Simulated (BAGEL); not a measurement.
# ROHF/6-31G(d) (density fitting with qzvpp-jkfit, spherical functions) run of CH2NO (SMILES N[C]=O)

What is the energy change on altering one bond length of CH2NO at ROHF/6-31G* (density fitting with qzvpp-jkfit, spherical functions)? 

Program for the calculation: BAGEL 1.2.2.

5 further runs of the same task are left out: 2 that didn't finish, 3 set aside as unsound or not needed.

## Step 1: The system as given

CH2NO: 5 atoms, total charge 0, spin state doublet. SMILES: `N[C]=O`. The shape is that of a GFN2-xTB optimisation.

Bond lengths: N1–C2 1.320 Å, C2–O3 1.201 Å, N1–H4 1.005 Å, N1–H5 1.021 Å. Angles: N1–C2–O3 132.7°, C2–N1–H4 120.2°, C2–N1–H5 123.0°, H4–N1–H5 116.8°.

## Step 2: The energy at ROHF/6-31G(d) (density fitting with qzvpp-jkfit, spherical functions)

Input file input.json:

```json
{ "bagel": [

{
  "title": "molecule",
  "basis": "6-31gs.json",
  "df_basis": "qzvpp-jkfit",
  "angstrom": true,
  "geometry": [
    { "atom": "N", "xyz": [   -0.334810,    0.291140,   -0.249700 ] },
    { "atom": "C", "xyz": [    0.796340,   -0.319490,    0.051660 ] },
    { "atom": "O", "xyz": [    1.111980,   -1.050220,    0.950730 ] },
    { "atom": "H", "xyz": [   -0.392270,    0.873950,   -1.066950 ] },
    { "atom": "H", "xyz": [   -1.181230,    0.204620,    0.314260 ] }
  ]
},
{ "title": "rohf", "nopen": 1 },
{ "title": "print", "file": "orbitals.molden", "orbitals": true }

]}
```

The basis set 6-31G* is read from a file made from the Basis Set Exchange's data (not shown).

The run is started by

```bash
$ BAGEL_NUM_THREADS=1 BAGEL input.json > input.out
```

Log:

```text
* using 1 threads per process

  ===============================================================
  ===============================================================

  *** Geometry ***

  { "atom" : "N", "xyz" : [     -0.632699,      0.550175,     -0.471865 ] },
  { "atom" : "C", "xyz" : [      1.504865,     -0.603749,      0.097623 ] },
  { "atom" : "O", "xyz" : [      2.101338,     -1.984628,      1.796619 ] },
  { "atom" : "H", "xyz" : [     -0.741283,      1.651526,     -2.016243 ] },
  { "atom" : "H", "xyz" : [     -2.232201,      0.386676,      0.593865 ] },

  Number of auxiliary basis functions:      265

  Since a DF basis is specified, we compute 2- and 3-index integrals:
    o Being stored without compression. Storage requirement is 0.004 GB

  Number of basis functions:       46
  Number of electrons      :       23

    * METHOD: MOLECULE                             0.03

  *** Open-shell HF ***

  === Nuclear Repulsion ===
    64.4575278881

      * DIIS with orbital gradients will be used.

  === ROHF iteration (6-31gs.json) ===
      0       -168.11591048          0.06354673           0.01
      1       -168.21868289          0.04712470           0.01
      2       -168.25154939          0.03579962           0.01
      3       -168.29767698          0.00262675           0.01
      4       -168.29788453          0.00120212           0.01
      5       -168.29804622          0.00034973           0.01
      6       -168.29809054          0.00020878           0.01
      7       -168.29810772          0.00011019           0.01
      8       -168.29811887          0.00004768           0.01
      9       -168.29812679          0.00001733           0.01
     10       -168.29813198          0.00000807           0.01
     11       -168.29813373          0.00000450           0.01
     12       -168.29813365          0.00000149           0.01
     13       -168.29813392          0.00000076           0.01
     14       -168.29813401          0.00000038           0.01
     15       -168.29813404          0.00000023           0.01
     16       -168.29813405          0.00000013           0.01
     17       -168.29813405          0.00000005           0.01
     18       -168.29813406          0.00000003           0.01
     19       -168.29813407          0.00000001           0.01
     20       -168.29813407          0.00000001           0.01
    * SCF iteration converged.

    * S^2 (ROHF) is 0.7500

    * Permanent dipole moment:
           (    1.095598,    -0.969253,     0.841719) a.u.

    * METHOD: ROHF                                 0.16

    * METHOD: PRINT                                0.00

  ===============================================================
```

It took 0.36 s on 1 thread of AMD EPYC 9R45 (Zen 5), shared host.

## Step 3: The distorted shape

Input file calc.json:

```json
{ "bagel": [

{
  "title": "molecule",
  "basis": "6-31gs.json",
  "df_basis": "qzvpp-jkfit",
  "angstrom": true,
  "geometry": [
    { "atom": "N", "xyz": [    0.342343,    0.360358,   -0.700880 ] },
    { "atom": "C", "xyz": [    1.473493,   -0.250272,   -0.399520 ] },
    { "atom": "O", "xyz": [    1.789133,   -0.981002,    0.499550 ] },
    { "atom": "H", "xyz": [    0.284883,    0.943168,   -1.518130 ] },
    { "atom": "H", "xyz": [   -1.181230,    0.204620,    0.314260 ] }
  ]
},
{
  "title": "rohf",
  "nopen": 1
},
{
  "title": "print",
  "file": "orbitals.molden",
  "orbitals": true
}

]}
```

The basis set 6-31G* is read from a file made from the Basis Set Exchange's data (not shown).

The run is started by

```bash
$ BAGEL_NUM_THREADS=1 BAGEL calc.json > calc.out
```

Log:

```text
* using 1 threads per process

  ===============================================================
  ===============================================================

  *** Geometry ***

  { "atom" : "N", "xyz" : [      0.646935,      0.680978,     -1.324471 ] },
  { "atom" : "C", "xyz" : [      2.784498,     -0.472946,     -0.754983 ] },
  { "atom" : "O", "xyz" : [      3.380971,     -1.853825,      0.944013 ] },
  { "atom" : "H", "xyz" : [      0.538351,      1.782329,     -2.868850 ] },
  { "atom" : "H", "xyz" : [     -2.232201,      0.386676,      0.593865 ] },

  Number of auxiliary basis functions:      265

  Since a DF basis is specified, we compute 2- and 3-index integrals:
    o Being stored without compression. Storage requirement is 0.004 GB

  Number of basis functions:       46
  Number of electrons      :       23

    * METHOD: MOLECULE                             0.03

  *** Open-shell HF ***

  === Nuclear Repulsion ===
    62.1012446546

      * DIIS with orbital gradients will be used.

  === ROHF iteration (6-31gs.json) ===
      0       -167.95212666          0.06598511           0.01
      1       -168.06082059          0.05123424           0.01
      2       -168.09816457          0.04153986           0.01
      3       -168.15713134          0.00432800           0.01
      4       -168.16130093          0.00375422           0.01
      5       -168.16622084          0.00342865           0.01
      6       -168.17101294          0.00223144           0.01
      7       -168.17356339          0.00062905           0.01
      8       -168.17453560          0.00078868           0.01
      9       -168.17431106          0.00046638           0.01
     10       -168.17462047          0.00018477           0.01
     11       -168.17451291          0.00009365           0.01
     12       -168.17454183          0.00004575           0.01
     13       -168.17453590          0.00001551           0.01
     14       -168.17454494          0.00000739           0.01
     15       -168.17454397          0.00000310           0.01
     16       -168.17454274          0.00000112           0.01
     17       -168.17454273          0.00000060           0.01
     18       -168.17454271          0.00000031           0.01
     19       -168.17454282          0.00000017           0.01
     20       -168.17454281          0.00000006           0.01
     21       -168.17454281          0.00000001           0.01
     22       -168.17454280          0.00000000           0.01
    * SCF iteration converged.

    * S^2 (ROHF) is 0.7500

    * Permanent dipole moment:
           (   -0.324715,    -0.575685,     1.005247) a.u.

    * METHOD: ROHF                                 0.17

    * METHOD: PRINT                                0.00

  ===============================================================
```

Run time: 0.36 s. Hardware: 1 thread of AMD EPYC 9R45 (Zen 5), shared host.

## Step 4: Results

Level: ROHF/6-31G* (density fitting with qzvpp-jkfit, spherical functions).

```
                                                         quantity          value
                                        first shape: total energy  -168.29813 Eh
                                       first shape: dipole moment         4.29 D
                                                first shape: ⟨S²⟩          0.750
                                    distorted shape: total energy  -168.17454 Eh
                                   distorted shape: dipole moment         3.06 D
                                            distorted shape: ⟨S²⟩          0.750
energy change with the N1–H5 bond stretched from 1.021 to 1.837 Å       3.363 eV
```

**Reading.** With the N1–H5 bond stretched from 1.021 to 1.837 Å the energy rises by 3.36 eV (324 kJ/mol). The first shape isn't relaxed at this level, so the change isn't measured from a minimum.
